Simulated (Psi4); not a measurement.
# UBP86/4ZaPa-NR (density fitting, sweep point 3) run of SiHClF (SMILES F[SiH]Cl)

What is the vertical doublet–quartet gap of SiHClF at UBP86/4ZaPa-NR (density fitting, sweep point 3)? The job is set up through a Python script.

Program for the calculation: Psi4 1.11.

### Step 1. Starting point

SiHClF has 4 atoms, charge 0, and is taken as a doublet. SMILES: `F[SiH]Cl`. Geometry: relaxed at GFN2-xTB.

Bond lengths: F1–Si2 1.620 Å, Si2–Cl3 2.009 Å, Si2–H4 1.445 Å. Angles: F1–Si2–Cl3 105.9°, F1–Si2–H4 102.9°, Cl3–Si2–H4 115.7°.

### Step 2. The energy at UBP86/4ZaPa-NR (density fitting, sweep point 3)

The input, job.py:

```python
import psi4

psi4.set_memory('1600 MB')
psi4.set_num_threads(1)
psi4.set_output_file('output.dat', False)

molecule = psi4.geometry("""
0 2
F     -1.87640356    -0.64687215     2.00783401
Si    -0.38718599    -0.42180577    -0.65656644
Cl     3.27419618    -1.03299989     0.14261763
H     -1.01060663     2.10167781    -1.49388519
units au
symmetry c1
""")

psi4.set_options({
    'basis': '4ZaPa-NR',
    'reference': 'uks',
    'puream': True,
    'scf_type': 'df',
    'dft_radial_points': 99,
    'dft_spherical_points': 590,
    'maxiter': 150,
})

E, wfn = psi4.energy('bp86', return_wfn=True)
print(f'total energy {E:.8f} hartree = {E * 27.211386:.5f} eV')
```

Started as:

```sh
$ python job.py
```

output.dat:

```text
[...]
  Running in c1 symmetry.
[...]
  Nuclear repulsion =  141.879665284982593
[...]
  Multiplicity = 2
[...]
  Nalpha       = 21
  Nbeta        = 20
[...]
    Number of basis functions: 271
[...]
   @DF-UKS iter   1:  -850.24176588036573   -1.46943e-01   2.25716e-03 DIIS/ADIIS
[...]
   @DF-UKS iter   9:  -850.35958454369938   -9.53347e-08   4.32414e-07 DIIS
[...]
   @S^2 Observed:                7.517476944E-01
[...]
    Orbital Energies [Eh]
    ---------------------
    Alpha Occupied:
       1A   -100.744690     2A    -65.528615     3A    -24.283476
       4A     -9.204433     5A     -7.024395     6A     -7.019088
       7A     -7.018610     8A     -5.126428     9A     -3.538964
      10A     -3.537708    11A     -3.535092    12A     -1.099849
      13A     -0.785971    14A     -0.514007    15A     -0.423828
      16A     -0.415421    17A     -0.399921    18A     -0.354425
      19A     -0.329141    20A     -0.320006    21A     -0.208224
    Alpha Virtual:
      22A     -0.047545    23A     -0.029653    24A     -0.011810
      25A      0.020506    26A      0.021323    27A      0.035500
[...]
  @DF-UKS Final Energy:  -850.35958454369938
   => Energetics <=
    Nuclear Repulsion Energy =            141.8796652849825932
    One-Electron Energy =               -1459.2129331828257364
    Two-Electron Energy =                 527.0992544042545660
    DFT Exchange-Correlation Energy =     -60.1255710501107501
    Empirical Dispersion Energy =           0.0000000000000000
    VV10 Nonlocal Energy =                  0.0000000000000000
    Total Energy =                       -850.3595845436993841
[...]
 Multipole Moments:
 ------------------------------------------------------------------------------------
     Multipole            Electronic (a.u.)      Nuclear  (a.u.)        Total (a.u.)
 ------------------------------------------------------------------------------------
 L = 1.  Multiply by 2.5417464519 to convert [e a0] to [Debye]
 Dipole X            :          0.7775736           -0.7707794            0.0067942
 Dipole Y            :         -1.3718496            1.5277147            0.1558651
 Dipole Z            :          1.2333648           -1.6866096           -0.4532447
 Magnitude           :                                                    0.4793442
[...]
```

On the terminal:

```text
total energy -850.35958454 hartree = -23139.46289 eV
```

Wall time 43 s (1 thread of Intel Xeon 6975P-C (Granite Rapids), shared host); peak memory 1.2 GiB.

### Step 3. The quartet, same level

The input, run.py:

```python
import psi4

psi4.set_memory(1600000000)
psi4.set_num_threads(1)
psi4.set_output_file('clfhsi.out', False)

molecule = psi4.geometry("""
0 4
F     -1.87640356    -0.64687215     2.00783401
Si    -0.38718599    -0.42180577    -0.65656644
Cl     3.27419618    -1.03299989     0.14261763
H     -1.01060663     2.10167781    -1.49388519
units au
symmetry c1
""")

options = {'basis': '4ZaPa-NR', 'reference': 'uks', 'puream': True, 'scf_type': 'df', 'dft_radial_points': 99, 'dft_spherical_points': 590, 'maxiter': 150}
psi4.set_options(options)

e_tot, wfn = psi4.energy("bp86", return_wfn=True)
print(f'total energy {e_tot:.8f} hartree = {e_tot * 27.211386:.5f} eV')
for k, v in sorted(psi4.core.scalar_variables().items()):
    print(f'{k:45s} {v:18.10f}')
```

Started as:

```sh
$ python run.py
```

clfhsi.out:

```text
[...]
  Running in c1 symmetry.
[...]
  Nuclear repulsion =  141.879665284982593
[...]
  Multiplicity = 4
[...]
  Nalpha       = 22
  Nbeta        = 19
[...]
    Number of basis functions: 271
[...]
   @DF-UKS iter   1:  -849.85580687220045    2.39016e-01   2.53302e-03 ADIIS/DIIS
[...]
   @DF-UKS iter  15:  -850.08484232709918    2.43007e-08   7.16311e-07 DIIS
[...]
   @S^2 Observed:                3.753260517E+00
[...]
    Orbital Energies [Eh]
    ---------------------
    Alpha Occupied:
       1A   -100.825122     2A    -65.526875     3A    -24.305275
       4A     -9.281794     5A     -7.106605     6A     -7.097409
       7A     -7.093275     8A     -5.126212     9A     -3.539180
      10A     -3.537882    11A     -3.534591    12A     -1.119417
      13A     -0.854300    14A     -0.546335    15A     -0.459186
      16A     -0.450088    17A     -0.418844    18A     -0.398671
      19A     -0.390127    20A     -0.375280    21A     -0.219233
      22A     -0.076727
    Alpha Virtual:
      23A     -0.052327    24A     -0.024813    25A      0.000800
[...]
  @DF-UKS Final Energy:  -850.08484232709918
   => Energetics <=
    Nuclear Repulsion Energy =            141.8796652849825932
    One-Electron Energy =               -1457.6188757982340576
    Two-Electron Energy =                 525.7067558129051577
    DFT Exchange-Correlation Energy =     -60.0523876267528749
    Empirical Dispersion Energy =           0.0000000000000000
    VV10 Nonlocal Energy =                  0.0000000000000000
    Total Energy =                       -850.0848423270991816
[...]
 Multipole Moments:
 ------------------------------------------------------------------------------------
     Multipole            Electronic (a.u.)      Nuclear  (a.u.)        Total (a.u.)
 ------------------------------------------------------------------------------------
 L = 1.  Multiply by 2.5417464519 to convert [e a0] to [Debye]
 Dipole X            :          1.6415742           -0.7707794            0.8707948
 Dipole Y            :         -1.4867235            1.5277147            0.0409912
 Dipole Z            :          1.8291777           -1.6866096            0.1425682
 Magnitude           :                                                    0.8833400
[...]
```

The script printed:

```text
total energy -850.08484233 hartree = -23131.98678 eV
CURRENT ENERGY                                   -850.0848423271
CURRENT REFERENCE ENERGY                         -850.0848423271
DD SOLVATION ENERGY                                 0.0000000000
DFT FUNCTIONAL TOTAL ENERGY                      -850.0848423271
DFT TOTAL ENERGY                                 -850.0848423271
DFT VV10 ENERGY                                     0.0000000000
DFT XC ENERGY                                     -60.0523876268
GRID ELECTRONS ALPHA                               21.9999999454
GRID ELECTRONS BETA                                18.9999991213
GRID ELECTRONS TOTAL                               40.9999990668
NUCLEAR REPULSION ENERGY                          141.8796652850
ONE-ELECTRON ENERGY                             -1457.6188757982
PCM POLARIZATION ENERGY                             0.0000000000
PE ENERGY                                           0.0000000000
SCF ITERATION ENERGY                             -850.0848423271
SCF ITERATIONS                                     15.0000000000
SCF TOTAL ENERGY                                 -850.0848423271
TWO-ELECTRON ENERGY                               525.7067558129
XC GRID RADIAL POINTS                              99.0000000000
XC GRID SPHERICAL POINTS                          590.0000000000
XC GRID TOTAL POINTS                           228604.0000000000
```

Run time: 62 s. Hardware: 1 thread of Intel Xeon 6975P-C (Granite Rapids), shared host; peak memory 1.2 GiB.

### Step 4. What came out

At UBP86/4ZaPa-NR (density fitting, sweep point 3):

| quantity | value |
| --- | --- |
| doublet: total energy | -850.35958 Eh |
| doublet: dipole moment | 1.22 D |
| doublet: HOMO energy (highest over α and β) | -5.67 eV |
| doublet: LUMO energy (lowest over α and β) | -3.91 eV |
| doublet: ⟨S²⟩ | 0.752 |
| quartet: total energy | -850.08484 Eh |
| quartet: dipole moment | 2.25 D |
| quartet: HOMO energy (highest over α and β) | -2.09 eV |
| quartet: ⟨S²⟩ | 3.753 |
| vertical energy of the quartet above the doublet | 7.476 eV |

What this shows: At this shape the quartet lies 7.48 eV (172 kcal/mol) above the doublet.
